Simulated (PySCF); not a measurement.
Several orderings of computed values.

Each SMILES stands for a single optimised conformer of the isolated species, non-relativistic unless stated. Electronic properties by PySCF.

Dipoles, sizes and rotational constants follow the conformer. The torsions of the flexible species, by atom-mapped SMILES:
- `[CH3:1][CH2:2][O:3][C:4](=[O:5])[CH2:6][CH3:7]`: C1–C2–O3–C4 82°, C2–O3–C4–O5 1°, O3–C4–C6–C7 178°
- `[NH2:1][SiH2:2][AsH2:3]`: H–N1–Si2–As3 52°, H–N1–Si2–As3 -164°, H–As3–Si2–N1 177°, H–As3–Si2–N1 84°

(1) Rank by smallest rotational constant, lowest first (PBE0-D3(BJ)/def2-SVP).
A. `S=C1C=CC=C1`
B. `c1(F)[n-]c(cn1)F`
C. `C#CC1C=C1`
D. `CCOC(=O)CC`
E. `C#CC1=CC1`

(2) By how much do the two ends of that ranking differ?

(3) Rank by dipole moment, highest first (PBE0-D3(BJ)/def2-SVP).
A. `N[SiH2][AsH2]`
B. `C#CC1=CC1`
C. `FP(F)[SiH3]`
D. `C#CC1C=C1`

(4) Give the two extremes of that set in atomic units.

Answers

(1) D (1.302 GHz), B (1.647 GHz), A (1.764 GHz), E (2.890 GHz), C (3.296 GHz).

(2) By 1.994 GHz, between `C#CC1C=C1` and `CCOC(=O)CC`.

(3) C (1.74 D), A (1.49 D), D (1.17 D), B (0.34 D).

(4) `C#CC1=CC1`: 0.14 au; `FP(F)[SiH3]`: 0.68 au.

Time and hardware: 7 timed runs behind this (PBE0-D3(BJ)/def2-SVP geometry optimisation; inputs of 7 to 17 atoms) took 9.1 to 70 s of wall time each (median 25 s), on one thread of Arm Neoverse V1 or Arm Neoverse V2 (where recorded). Some hosts were shared with other jobs, which can slow a run.
